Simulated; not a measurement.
The volume per atom in a series of structures.

Cell A: MoSi2 (I4/mmm), 3 atoms in the cell; spin state with PBE: run without spin, k-point mesh 12×12×12 on the run's own vectors.
```xyz
3
Lattice="3.2168 0.0000 0.0000 0.0000 3.2168 0.0000 -1.6084 -1.6084 3.9367" Properties=species:S:1:pos:R:3 pbc="T T T"
Si     0.0000     0.0000     2.6382
Si     1.6084     1.6084     1.2985
Mo     0.0000     0.0000     0.0000
```

Cell B: MoSi2 (P6₂22), 9 atoms in the cell; this is a cell whose start was taken from, or built on, an entry of a structure database, and that this text hasn't matched to a measured one; spin state with PBE: run without spin, k-point mesh 12×12×6 on the run's own vectors.
```yaml
crystal:
  lattice:
    - [4.61318, 0.00000, 0.00000]
    - [-2.30659, 3.99513, 0.00000]
    - [0.00000, 0.00000, 6.60981]
  atoms:
    - { symbol: Si, position: [0.16394, 0.83606, 0.83333] }
    - { symbol: Si, position: [0.32787, 0.16394, 0.16667] }
    - { symbol: Si, position: [0.16394, 0.32787, 0.50000] }
    - { symbol: Si, position: [0.83606, 0.16394, 0.83333] }
    - { symbol: Si, position: [0.67213, 0.83606, 0.16667] }
    - { symbol: Si, position: [0.83606, 0.67213, 0.50000] }
    - { symbol: Mo, position: [0.50000, 0.00000, 0.50000] }
    - { symbol: Mo, position: [0.50000, 0.50000, 0.83333] }
    - { symbol: Mo, position: [0.00000, 0.50000, 0.16667] }
```

Plane-wave PAW calculations with the program, its default PAW set. Each column's cells are at rest at that level. No structure search was made; lower ones may exist. The meshes named are those of the closing points.

Values (Å³):

| system | PBE | r2SCAN (own geometry) |
|---|---|---|
| A | 13.58 | 13.36 |
| B | 13.54 | 13.30 |

With PBE the value differs by no more than 0.04 Å³ between the cells. With r2SCAN (own geometry) the value of A exceeds that of B by 0.06 Å³.
